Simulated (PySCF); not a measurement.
Compound: C5H11N.
SMILES: `C[C@@H]1C[C@H]1CN`

Method used: TDDFT PBE0/def2-SVPD, vertical, gas phase, core orbitals frozen in the response (PySCF). The structure is a single GFN2-xTB conformer in the gas phase; no vibrational or solvent corrections. Torsions of this conformer, `[CH3:1][C@@H:2]1[CH2:3][C@H:4]1[CH2:5][NH2:6]`: C3–C4–C5–N6 -89°, H–N6–C5–C4 59°, H–N6–C5–C4 178°.

Q: What does the calculation give for the low-lying excited states?

A: 

```
state  E (eV)  λ (nm)       f   main configurations (H = HOMO, L = LUMO)
   S1    6.30   196.8  0.0099                     H→L (81%), H→L+1 (15%)
   S2    7.05   175.9   0.030                   H→L+2 (56%), H→L+1 (30%)
   S3    7.20   172.2  0.0034         H→L+1 (45%), H→L+2 (38%), H→L (9%)
   S4    7.34   168.8   0.014                                H→L+3 (88%)
   S5    7.67   161.6   0.015                                H-1→L (88%)
   S6    7.78   159.3   0.023                                H-2→L (94%)
   S7    7.90   156.9  0.0032                                H→L+4 (71%)
   S8    8.01   154.9   0.017  H-1→L+2 (56%), H-1→L+1 (26%), H→L+5 (10%)
```

Triplets, Tamm–Dancoff:

| state | E (eV) | λ (nm) | main configurations (H = HOMO, L = LUMO) |
| --- | --- | --- | --- |
| T1 | 6.00 | 206.5 | H→L (73%), H→L+1 (19%) |
| T2 | 6.90 | 179.6 | H→L+2 (60%), H→L+1 (19%), H→L (10%) |
| T3 | 7.13 | 174.0 | H→L+1 (40%), H→L+2 (25%), H→L (13%) |

The lowest singlet lies at 6.30 eV (197 nm, vacuum ultraviolet) and is weak; its leading configuration is HOMO→LUMO (81%). The most intense listed level is S2 at 7.05 eV (176 nm, f = 0.030), 0.75 eV above S1. Löwdin shares by element: HOMO nitrogen 62%, carbon 13% or more, hydrogen 12% or more; LUMO carbon 26% or more, hydrogen 19% or more (atoms not listed hold the other 55%). Orbital energies (eV): HOMO-3 -9.69, HOMO-2 -8.04, HOMO-1 -7.90, HOMO -6.81, LUMO 0.86, LUMO+1 1.22, LUMO+2 1.34. The oscillator strengths of these states sum to 0.116; summed over the whole spectrum of an exact calculation they would give the number of electrons, 48 (Thomas–Reiche–Kuhn). The listed states span 1.70 eV, and the widest gap between neighbours is 0.75 eV (S1 to S2). Singlets were solved by full linear response, triplets in the Tamm–Dancoff approximation.

Time and hardware: the TDDFT PBE0/def2-SVPD run behind this (17 atoms in its input) took 31 s (wall time) on one thread (processor not recorded).
